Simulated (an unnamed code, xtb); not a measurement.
One start, two levels: C2F4 (intended: SMILES FC(F)=C(F)F), all coordinates scaled by 0.85.

```xyz
6

F      0.7007    -0.4528     1.2721
C     -0.0221    -0.4271     0.3716
F     -0.7901    -1.2787     0.2343
C      0.0221     0.4271    -0.3716
F     -0.7008     0.4528    -1.2720
F      0.7901     1.2787    -0.2343
```
Charge 0, spin multiplicity 1.

With GFN2-xTB as run in xtb 6.7.1 the first stationary point (minimum) lies 151.7 kcal/mol below the start; the intended bonds are there; point group D2h.

**Question.** What does PBE0-D3(BJ)/def2-TZVP, restricted as run in the unnamed code give from the same start?

**Answer.** The same connectivity: the first stationary point (minimum) lies 137.9 kcal/mol below the start; the intended bonds are there; point group D2h.
Distances (Å): F1–C2 1.310, C2–F3 1.310, C2–C4 1.320, C4–F5 1.310, C4–F6 1.310; angles (°): F1–C2–F3 113.3, F1–C2–C4 123.4, F3–C2–C4 123.4, C2–C4–F5 123.4, C2–C4–F6 123.4, F5–C4–F6 113.3.  Bonds are judged by distance (1.2 times the sum of covalent radii, 1.32 for bridging hydrogen, 1.5 where pieces are held stiffly; atoms across a flat four-ring of two O, N, S or halogen bridges, and doubly bridged s-block atoms, are not joined).
